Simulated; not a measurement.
# SF−: energies up the ladder

Aim: energies up the ladder, for SF−, with the cost of each level. Charge -1.

Computed with an electronic-structure code (the levels named in each step, unless a step's input says otherwise).

## Step 1: The system as given

Bond lengths: F1–S2 1.626 Å.

Structure file:

```xyz
2

F     0.0000    0.0000    0.0000
S     0.0000    0.0000    1.6262
```

## Step 2: A rough first relaxation, PBE-D4/def2-SVPD

Input file input.yaml:

```yaml
crystal:
  periodic: [false, false, false]
  atoms:
    - { symbol: F, position_ang: [0.0, 0.0, 0.0] }
    - { symbol: S, position_ang: [0.0, 0.0, 1.6262] }
total_charge: -1
basis:
  gaussian: { orbitals: def2-SVPD }
hamiltonian:
  xc: pbe
  dispersion: d4
relax:
  f_tol: 0.03
  max_steps: 200
```

Command:

```
$ dft run input.yaml --threads 2 --pin off --max-ram 5120MiB --backend cpu --events-out ev --progress --plain --runs-dir out
```

The program printed, cut to the lines that bear on the results:

```text
Warning: RAYON_NUM_THREADS=2 ignored (pool sized by the plan → 2); use --threads N
[...]
Functional definition: PBE
[...]
455 factors; their error is unknown
[...]
mean field -13539.99936690 eV, -497.5857989922 hartree, gradient 1.8e-5 eV, S^2 0.000000; 0 other end points of the search recorded, 0 dependent functions left out
[...]
reference -13539.99939696 eV, -497.5858000972 hartree; 13, 13 occupied and 37, 37 virtual orbitals, 455 factors
relax step   1: F+E_penalty+E_count = -13540.01748028 eV  Δ(F+E_penalty+E_count) = +0.000e0 eV  max|allowed force component| = 3.469e0 eV/Å  Δτ_max = 0.0000 Å  (25 SCF iters, accepted)
[...]
relax step   3: F+E_penalty+E_count = -13540.23076111 eV  Δ(F+E_penalty+E_count) = -9.170e-2 eV  max|allowed force component| = 4.203e-1 eV/Å  Δτ_max = 0.0376 Å  (27 SCF iters, accepted)
[...]
relax step   4: F+E_penalty+E_count = -13540.23574425 eV  Δ(F+E_penalty+E_count) = -4.983e-3 eV  max|allowed force component| = 1.847e-2 eV/Å  Δτ_max = 0.0116 Å  (28 SCF iters, accepted)
455 factors; their error is unknown
mean field -13540.21768136 eV, -497.5938219010 hartree, gradient 1.5e-5 eV, S^2 0.000000; 1 other end points of the search recorded, 0 dependent functions left out
[...]
reference -13540.21771203 eV, -497.5938230278 hartree; 13, 13 occupied and 37, 37 virtual orbitals, 455 factors
Total energy: -13540.23577491 eV, -497.5944868265 hartree
Atom 0 at     0.000000    -0.000000    -0.071141 Å, force    -0.000000    -0.000000    -0.018469 eV/Å
Atom 1 at    -0.000000     0.000000     1.697341 Å, force     0.000000     0.000000     0.018469 eV/Å
Dipole moment:     0.000000     0.000000    -0.226648 e Å
```

Wall time 5.4 s (2 threads of Intel Xeon at 2.50GHz (Skylake/Cascade Lake), shared host); peak memory 0.097 GiB.

Relaxation path:

| step | E - E(step 1) (eV) | largest force component (eV/Å) |
| --- | --- | --- |
| 1 | 0.0000 | 3.4688 |
| 2 | -0.1216 | 2.1273 |
| 3 | -0.2133 | 0.4203 |
| 4 | -0.2183 | 0.0185 |

Step 1 is the start.

Before: Bond lengths: F1–S2 1.626 Å.

After: Bond lengths: F1–S2 1.768 Å.

## Step 3: Relaxation, PBE0-D4/def2-TZVPPD

Input file input.yaml:

```yaml
crystal:
  periodic: [false, false, false]
  atoms:
    - { symbol: F, position_ang: [0.0, 0.0, -0.0711405] }
    - { symbol: S, position_ang: [0.0, 0.0, 1.6973405] }
total_charge: -1
basis:
  gaussian: { orbitals: def2-TZVPPD.json }
hamiltonian:
  xc: pbe0
  dispersion: d4
relax:
  f_tol: 0.002
  max_steps: 150
```

Command:

```
$ dft run input.yaml --threads 2 --pin off --max-ram 5120MiB --backend cpu --events-out ev --progress --plain --runs-dir out
```

The program printed, cut to the lines that bear on the results:

```text
Warning: RAYON_NUM_THREADS=2 ignored (pool sized by the plan → 2); use --threads N
[...]
Functional definition: PBE0
[...]
553 factors; their error is unknown
[...]
mean field -13547.57618053 eV, -497.8642417576 hartree, gradient 1.4e-5 eV, S^2 0.000000; 0 other end points of the search recorded, 0 dependent functions left out
[...]
reference -13547.57621010 eV, -497.8642428443 hartree; 13, 13 occupied and 78, 78 virtual orbitals, 553 factors
relax step   1: F+E_penalty+E_count = -13547.59091878 eV  Δ(F+E_penalty+E_count) = +0.000e0 eV  max|allowed force component| = 9.799e-1 eV/Å  Δτ_max = 0.0000 Å  (27 SCF iters, accepted)
[...]
relax step   4: F+E_penalty+E_count = -13547.62140960 eV  Δ(F+E_penalty+E_count) = -2.585e-4 eV  max|allowed force component| = 2.289e-3 eV/Å  Δτ_max = 0.0025 Å  (30 SCF iters, accepted)
[...]
relax step   5: F+E_penalty+E_count = -13547.62140974 eV  Δ(F+E_penalty+E_count) = -1.351e-7 eV  max|allowed force component| = 1.151e-5 eV/Å  Δτ_max = 0.0001 Å  (20 SCF iters, accepted)
553 factors; their error is unknown
mean field -13547.60665877 eV, -497.8653618120 hartree, gradient 1.1e-5 eV, S^2 0.000000; 1 other end points of the search recorded, 0 dependent functions left out
[...]
reference -13547.60668786 eV, -497.8653628811 hartree; 13, 13 occupied and 78, 78 virtual orbitals, 553 factors
Total energy: -13547.62143883 eV, -497.8659049693 hartree
Atom 0 at    -0.000000     0.000000    -0.041603 Å, force    -0.000000    -0.000000    -0.000012 eV/Å
Atom 1 at     0.000000    -0.000000     1.667803 Å, force     0.000000     0.000000     0.000012 eV/Å
Dipole moment:    -0.000000     0.000000    -0.267708 e Å
```

Run time: 14 s. Hardware: 2 threads of Intel Xeon at 2.50GHz (Skylake/Cascade Lake), shared host; peak memory 0.14 GiB.

The steps of the relaxation:

```csv
step,E - E(step 1) (eV),largest force component (eV/Å)
1,0.0000,0.9799
2,-0.0167,0.6818
3,-0.0302,0.1010
4,-0.0305,0.0023
5,-0.0305,0.0000
```

Step 1 is the start.

Before: Bond lengths: F1–S2 1.768 Å.

After: Bond lengths: F1–S2 1.709 Å.

## Step 4: Frequencies, PBE0-D4/def2-TZVPPD

Input file input.yaml:

```yaml
crystal:
  periodic: [false, false, false]
  atoms:
    - { symbol: F, position_ang: [0.0, 0.0, -0.04160311] }
    - { symbol: S, position_ang: [0.0, 0.0, 1.66780311] }
total_charge: -1
basis:
  gaussian: { orbitals: def2-TZVPPD.json }
hamiltonian:
  xc: pbe0
  dispersion: d4
phonons: {}
```

Command:

```
$ dft run input.yaml --threads 2 --pin off --max-ram 5120MiB --backend cpu --events-out ev --progress --plain --runs-dir out
```

The program printed, cut to the lines that bear on the results:

```text
Warning: RAYON_NUM_THREADS=2 ignored (pool sized by the plan → 2); use --threads N
[...]
Functional definition: PBE0
[...]
553 factors; their error is unknown
[...]
mean field -13547.60665877 eV, -497.8653618120 hartree, gradient 1.0e-5 eV, S^2 0.000000; 0 other end points of the search recorded, 0 dependent functions left out
[...]
reference -13547.60668786 eV, -497.8653628811 hartree; 13, 13 occupied and 78, 78 virtual orbitals, 553 factors
[...]
553 factors; their error is unknown
mean field -13547.60665877 eV, -497.8653618121 hartree, gradient 6.1e-7 eV, S^2 0.000000; 0 other end points of the search recorded, 0 dependent functions left out
[...]
reference -13547.60668786 eV, -497.8653628811 hartree; 13, 13 occupied and 78, 78 virtual orbitals, 553 factors
[...]
553 factors; their error is unknown
[...]
reference -13547.60668786 eV, -497.8653628811 hartree; 13, 13 occupied and 78, 78 virtual orbitals, 553 factors
[...]
553 factors; their error is unknown
[...]
mean field -13547.60659901 eV, -497.8653596161 hartree, gradient 1.0e-6 eV, S^2 0.000000; 0 other end points of the search recorded, 0 dependent functions left out
[...]
reference -13547.60662812 eV, -497.8653606859 hartree; 13, 13 occupied and 78, 78 virtual orbitals, 553 factors
[...]
553 factors; their error is unknown
mean field -13547.60659746 eV, -497.8653595590 hartree, gradient 1.0e-6 eV, S^2 0.000000; 0 other end points of the search recorded, 0 dependent functions left out
[...]
reference -13547.60662653 eV, -497.8653606273 hartree; 13, 13 occupied and 78, 78 virtual orbitals, 553 factors
Total energy: -13547.62143883 eV, -497.8659049693 hartree
Atom 0 at     0.000000     0.000000    -0.041603 Å, force    -0.000000    -0.000000    -0.000012 eV/Å
Atom 1 at     0.000000     0.000000     1.667803 Å, force     0.000000     0.000000     0.000012 eV/Å
Dipole moment:    -0.000000    -0.000000    -0.267707 e Å
Vibrations: 664.47 cm⁻¹, zero-point energy 0.041192 eV
```

Run time: 20 s. Hardware: 2 threads of Intel Xeon at 2.50GHz (Skylake/Cascade Lake), shared host; peak memory 0.14 GiB.

Harmonic frequencies (cm⁻¹; negative: imaginary): 664.

## Step 5: Single point, PBE-D4/def2-TZVPPD

Edit input.yaml of step 4 so:

```diff
@@ -9,4 +9,3 @@
 hamiltonian:
-  xc: pbe0
+  xc: pbe
   dispersion: d4
-phonons: {}
```

Command:

```
$ dft run input.yaml --threads 2 --pin off --max-ram 5120MiB --backend cpu --events-out ev --progress --plain --runs-dir out
```

The program printed:

```text
Warning: RAYON_NUM_THREADS=2 ignored (pool sized by the plan → 2); use --threads N
Engine: dft, x86_64-unknown-linux-gnu
Functional definition: PBE
  parameter kappa = 0.804
  parameter beta = 0.06672455060314922
  exchange = pbe_x(kappa = kappa, mu = beta*pi^2/3)
  correlation = pbe_c(beta = beta)
515 factors; their error is unknown
mean field evaluation 1: about -13530.7953 eV, gradient 9.6e1 eV
mean field evaluation 2: about -13495.6748 eV, gradient 1.8e2 eV
mean field evaluation 4: about -13546.7837 eV, gradient 9.8e0 eV
mean field evaluation 8: about -13546.9848 eV, gradient 2.8e-2 eV
mean field -13546.97363829 eV, -497.8420987385 hartree, gradient 9.8e-6 eV, S^2 0.000000; 0 other end points of the search recorded, 0 dependent functions left out
reference -13546.97367408 eV, -497.8421000539 hartree; 13, 13 occupied and 78, 78 virtual orbitals, 515 factors
Total energy: -13546.99176090 eV, -497.8427647324 hartree
```

It took 1.4 s on 2 threads of Intel Xeon at 2.50GHz (Skylake/Cascade Lake), shared host; peak memory 0.099 GiB.

## Step 6: Single point, r2SCAN-D4/def2-TZVPPD

Edit input.yaml of step 5 so:

```diff
@@ -9,3 +9,3 @@
 hamiltonian:
-  xc: pbe
+  xc: r2scan
   dispersion: d4
```

Command:

```
$ dft run input.yaml --threads 2 --pin off --max-ram 5120MiB --backend cpu --events-out ev --progress --plain --runs-dir out
```

The program printed:

```text
Warning: RAYON_NUM_THREADS=2 ignored (pool sized by the plan → 2); use --threads N
Engine: dft, x86_64-unknown-linux-gnu
Functional definition: r2SCAN
  parameter k0 = 0.174
  parameter k1 = 0.065
  parameter a1 = 4.9479
  exchange = r2scan_x(k0 = k0, k1 = k1, a1 = a1)
  correlation = r2scan_c
515 factors; their error is unknown
mean field evaluation 1: about -13541.6479 eV, gradient 7.8e1 eV
mean field evaluation 2: about -13520.6850 eV, gradient 1.4e2 eV
mean field evaluation 4: about -13552.0489 eV, gradient 4.5e0 eV
mean field evaluation 8: about -13552.0745 eV, gradient 1.5e-1 eV
mean field evaluation 16: about -13552.0746 eV, gradient 1.3e-5 eV
mean field -13552.07456609 eV, -498.0295543778 hartree, gradient 1.3e-5 eV, S^2 0.000000; 0 other end points of the search recorded, 0 dependent functions left out
reference -13552.07457974 eV, -498.0295548793 hartree; 13, 13 occupied and 78, 78 virtual orbitals, 515 factors
Total energy: -13552.07844738 eV, -498.0296970124 hartree
```

Wall time 2.9 s (2 threads of Intel Xeon at 2.50GHz (Skylake/Cascade Lake), shared host); peak memory 0.11 GiB.

## Step 7: Single point, B3LYP-D4/def2-TZVPPD

Edit input.yaml of step 6 so:

```diff
@@ -9,3 +9,3 @@
 hamiltonian:
-  xc: r2scan
+  xc: { name: B3LYP }
   dispersion: d4
```

Command:

```
$ dft run input.yaml --threads 2 --pin off --max-ram 5120MiB --backend cpu --events-out ev --progress --plain --runs-dir out
```

The program printed:

```text
Warning: RAYON_NUM_THREADS=2 ignored (pool sized by the plan → 2); use --threads N
Engine: dft, x86_64-unknown-linux-gnu
Functional definition: B3LYP
  parameter a0 = 0.2
  parameter ax = 0.72
  parameter ac = 0.81
  exchange = (1 - a0 - ax)*slater_x + ax*b88_x + a0*exact_x
  correlation = (1 - ac)*vwn_rpa_c + ac*lyp_c
541 factors; their error is unknown
mean field evaluation 1: about -13545.7038 eV, gradient 7.2e1 eV
mean field evaluation 2: about -13531.8829 eV, gradient 1.3e2 eV
mean field evaluation 4: about -13554.6032 eV, gradient 3.6e0 eV
mean field evaluation 8: about -13554.6597 eV, gradient 1.1e-1 eV
mean field -13554.65973470 eV, -498.1245575718 hartree, gradient 2.7e-5 eV, S^2 0.000000; 0 other end points of the search recorded, 0 dependent functions left out
reference -13554.65991431 eV, -498.1245641725 hartree; 13, 13 occupied and 78, 78 virtual orbitals, 541 factors
Total energy: -13554.68967127 eV, -498.1256577207 hartree
```

Run time: 2.2 s. Hardware: 2 threads of Intel Xeon at 2.50GHz (Skylake/Cascade Lake), shared host; peak memory 0.12 GiB.

(Continued in part 2 of 2.)
